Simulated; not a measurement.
Chalcopyrite AgInSe2 was calculated with HSE06 (plane waves, PAW).

Input file:

Input:
```yaml
crystal:
  lattice:
    - [-3.0816829207, 3.0816829207, 5.9542958017]
    - [3.0816829207, -3.0816829207, 5.9542958017]
    - [3.0816829207, 3.0816829207, -5.9542958017]
  atoms:
    - { symbol: Ag, position: [0.0, 0.0, 0.0] }
    - { symbol: Ag, position: [0.75, 0.25, 0.5] }
    - { symbol: Se, position: [0.375, 0.3844369364, 0.5094369364] }
    - { symbol: Se, position: [0.6155630636, 0.125, 0.9905630636] }
    - { symbol: Se, position: [0.875, 0.8655630636, 0.4905630636] }
    - { symbol: Se, position: [0.1344369364, 0.625, 0.0094369364] }
    - { symbol: In, position: [0.5, 0.5, 0.0] }
    - { symbol: In, position: [0.25, 0.75, 0.5] }
basis:
  ecutwfc: 460
  ecutrho_ratio: 4
  xc_grid: 2
kpoints:
  mp_grid: { grid: [6, 6, 6] }
  band_path: { path: [[0, 0, 0], [-0.052828, 0.052828, 0.052828]], npoints: 1 }
hamiltonian:
  xc: hse06
  dispersion: none
  pseudopotentials: { paw: { folder: ./paw }, kind: paw }
scf:
  occupations: { method: fermi_dirac, width: 0.01 }
  convergence: { dr2_threshold: 0.0000000008 }
output:
  forces: true
  stress: true
  eigenvalues: true
  write_bands: true
```

Excerpt of the program's output:

```
WARN output.stress: scf.exx.energy_threshold = 1e-6 eV is looser than the 8e-8 eV advised for a stress under a hybrid functional (1e-8 eV for each atom of the …
Crystal: 8 atoms, lattice volume = 226.186 Å³
Basis set: ecut = 460 eV, 5029 PW (Γ), exchange–correlation on 108×108×108 points (8 copies of the dense FFT grid, shifted against one another)
Bands: 77, of which v1, the nominal top of the filled ones, is band 64 counted from 1 (63 counted from 0)
Symmetry: 8 space group operations
Space group: I-42d (ITA 122), of the structure as read, at distance tolerance 6.1e-5 Å
k-points: 30 of 216 (time reversal used)
Initial density: superposition of atomic densities (chi_scale 0.1, normalization cell, long waves kept (reshape's long-wave potential 0.00 eV rms))
SCF iter   1: F=—  HF=-48257.537894 eV  |F-HF|=—  |Δ(HF+E_count)|=         —  Δρ=3.72e-2  dr2=2.91e0
SCF iter   2: F=—  HF=-48256.987051 eV  |F-HF|=—  |Δ(HF+E_count)|=   5.51e-1  Δρ=1.85e-2  dr2=7.05e-1
  ...
SCF 1 converged in 13 iterations: F = -48256.773117 eV  dr2 = 1.73e-10
Crystal: 8 atoms, lattice volume = 226.186 Å³
Initial density: handed on by an earlier stage of this run
Crystal: 8 atoms, lattice volume = 226.186 Å³
SCF 3 converged in 6 iterations: F = -48277.750420 eV  dr2 = 1.06e-10
Crystal: 8 atoms, lattice volume = 226.186 Å³
SCF iter   2: F=—  HF=-48277.750421 eV  |F-HF|=—  |Δ(HF+E_count)|=  7.93e-10  Δρ=5.76e-7  dr2=2.70e-10
SCF iter   3: F=-48277.750421 eV  HF=-48277.750421 eV  |F-HF|=6.55e-11  |Δ(HF+E_count)|=   1.20e-9  Δρ=1.58e-7  dr2=4.36e-11
SCF 4 converged in 3 iterations: F = -48277.750421 eV  dr2 = 4.36e-11
Free energy (F): -48277.750421 eV
Internal energy: -48277.750421 eV  (E = F + TS)
E sigma→0 (E₀):  -48277.750421 eV
Fermi energy:    6.935681 eV
--- Forces (eV/Å), atoms counted from 1 ---
  atom   1  Ag     0.00000000     0.00000000    -0.00000000
  atom   2  Ag    -0.00000000     0.00000000    -0.00000000
  atom   3  Se     0.00692194     0.00000000     0.00000000
  atom   4  Se    -0.00000000    -0.00692194     0.00000000
  atom   5  Se    -0.00692194     0.00000000     0.00000000
  atom   6  Se    -0.00000000     0.00692194     0.00000000
  atom   7  In    -0.00000000     0.00000000     0.00000000
  atom   8  In    -0.00000000     0.00000000    -0.00000000
--- Stress (GPa, compression-positive) ---
        0.013587       0.000000      -0.000000
        0.000000       0.013587       0.000000
       -0.000000       0.000000      -0.020818
  P = ⅓ Tr σ = 0.0021 GPa (0.021 kbar)
```

The PAW data were made under PBE.

Cost on a shared machine: about 50 core-minutes (a rough figure).
